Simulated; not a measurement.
**Counterpoise correction, worked out**

The pair of H2O (SMILES O, atoms 1–3) and CS2 (SMILES S=C=S, atoms 4–6), both closed shells, in one local arrangement (a lower one may exist), relaxed at PBE0-D4/def2-TZVP:

| atom | x (Å) | y (Å) | z (Å) |
| --- | --- | --- | --- |
| O1 | -0.2580 | -0.1782 | -1.8753 |
| H2 | 0.6351 | -0.5130 | -1.7683 |
| H3 | -0.3212 | 0.5472 | -1.2484 |
| S4 | -0.4923 | -1.3892 | 1.9518 |
| C5 | -0.0195 | 0.0454 | 1.6318 |
| S6 | 0.4559 | 1.4879 | 1.3083 |

Computed with an electronic-structure code (basis: def2-TZVPPD); correlated methods freeze the cores.

MP2 total energies in eV:

| system | geometry | basis functions | energy |
| --- | --- | --- | --- |
| pair | pair | all | -24756.51074 |
| H2O | as in the pair | all (partner as ghosts) | -2076.97475 |
| CS2 | as in the pair | all (partner as ghosts) | -22679.49208 |
| H2O | as in the pair | its own | -2076.97013 |
| CS2 | as in the pair | its own | -22679.48039 |
| H2O | free (PBE0-D4 minimum) | its own | -2076.96972 |
| CS2 | free (PBE0-D4 minimum) | its own | -22679.48127 |

**Question.** Work out the interaction energy with and without the counterpoise correction, the superposition error, and the binding energy from the relaxed fragments.

**Answer.** Without correction: -24756.51074 − (-2076.97013) − (-22679.48039) = -0.06022 eV.
With correction (each fragment in the whole basis): -24756.51074 − (-2076.97475) − (-22679.49208) = -0.04391 eV = -1.01 kcal/mol.
The superposition error is the difference, 0.01631 eV, 27 % of the uncorrected value: each fragment borrows its partner's functions.
Deformation from the free shapes: -0.00041 eV for H2O and 0.00088 eV for CS2 (a small negative value is possible, since the free shapes are minima of another method).
Binding energy from relaxed fragments: -0.04391 + (-0.00041) + 0.00088 = -0.04344 eV = -1.00 kcal/mol (electronic, without zero-point energy; negative means bound). For comparison, the corrected interaction energy by CCSD(T) at an estimated basis limit (MP2 extrapolated from triple and quadruple zeta, plus CCSD(T) − MP2 in triple zeta) is -0.051 eV.

No T1 diagnostic of these runs exceeds 0.021.

For scale, one of the runs: CCSD(T)/def2-TZVPPD, 213 basis functions, launched by `dft run in.yaml --threads 4 --pin off --events-out ev --progress --plain --max-ram 9574MiB`. The run took 44 s on 4 CPU threads of an Arm Neoverse V1 (shared host), with 2.9 GiB of host memory at its peak.
